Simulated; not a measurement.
A run for the program: R-CCSD(T)/aug-cc-pV(D+d)Z on CH4 (SMILES C). Files ending in .json are basis or fitting sets from the Basis Set Exchange.

Input:
```yaml
crystal:
  periodic: [false, false, false]
  atoms:
    - {symbol: C, position_ang: [-0.00797226, -0.05672570, 0.16889335]}
    - {symbol: H, position_ang: [-0.85349760, 0.21771153, 0.79809041]}
    - {symbol: H, position_ang: [-0.21597898, 0.22549257, -0.86207773]}
    - {symbol: H, position_ang: [0.88816304, 0.45909676, 0.51155769]}
    - {symbol: H, position_ang: [0.15033183, -1.13339962, 0.22228686]}
basis:
  gaussian:
    orbitals: aug-cc-pV_D+d_Z.json
magnetization: {spin_polarized: false}
correlation: {method: ccsd_t, electrons: outside_noble_gas}
scf: {lower_state_search: off}
```

The head of its log:

```
WARN dft: RAYON_NUM_THREADS=1 ignored (pool sized by the plan → 1); use --threads N
Functional definition: HF
these checks for a lower state are left out or cut short: stability, starts, cluster_reference, orbital_swaps, neighbouring_geometries, increment
integrals: 0.03 GiB planned
572 factors; integrals over basis functions are off by at most 1.0e-3 eV
mean field: 0.07 GiB planned
mean field evaluation 1: about -1092.4788 eV, gradient 2.4e1 eV
mean field evaluation 2: about -1092.4787 eV, gradient 2.4e1 eV
mean field evaluation 4: about -1093.8760 eV, gradient 1.5e0 eV
mean field evaluation 8: about -1093.8877 eV, gradient 1.7e-6 eV
mean field -1093.88767383 eV, -40.1996305497 hartree, gradient 1.9e-6 eV, S^2 0.000000; 0 other end points of the search recorded, 0 dependent functions left out
1 core orbitals not correlated
reference -1093.88767383 eV, -40.1996305497 hartree; 4, 4 occupied and 54, 54 virtual orbitals, 572 factors
```

### Question
Give the final energy of this run.

### Answer
-40.3954 hartree (reference determinant -40.1996, T1 diagnostic 0.007).
